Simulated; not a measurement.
Someone proposes this structure and relaxes it. [hydrogen cyanide]+ (intended: bonds C1–N2, C1–H3), bond C1-N2 stretched by 1.4 A.

```xyz
3

C     -0.4929    -0.0074     0.0000
N      2.0442     0.0307     0.0000
H     -1.5512    -0.0233     0.0000
```
Charge +1, spin multiplicity 2.

### Question
Where does a relaxation with PBE-D3(BJ)/def2-TZVP, unrestricted as run take it?

### Answer
After 9 energy evaluations the energy has fallen by 703.6 kJ/mol and the intended bonds are there. Against the start: Newly counted as bonds: C1–N2 (2.54 → 1.22 Å). The end point (C∞v): first-order saddle, 392i cm⁻¹. The lowest imaginary mode moves mainly H3. The symmetry of the start probably held the run here.
Followed downhill from there, the structure relaxes by a further 0.29 kJ/mol and now the bonds are those of the previous point (now against before: sorted bond angles differing by up to 10°). The end point (Cs): minimum.

Final geometry:
```xyz
3

C     -0.0432    -0.0006    -0.0011
N      1.1738     0.0176    -0.0006
H     -1.1305    -0.0170     0.1828
```

Another start of this set ends 86.8 kJ/mol lower at this level (bonds 1 C–N, 1 H–N; C∞v). At the end point <S²> = 0.75. At the first point: This linear structure has bending modes that are not degenerate, as happens for one component of a Π or Δ state; one real determinant describes such a state only in part. At the first point: The multiplicity was held at 2; other spin states were not compared, and one may lie lower. Bonds are judged by distance (1.2 times the sum of covalent radii, 1.32 for bridging hydrogen, 1.5 where pieces are held stiffly; atoms across a flat four-ring of two O, N, S or halogen bridges, and doubly bridged s-block atoms, are not joined).
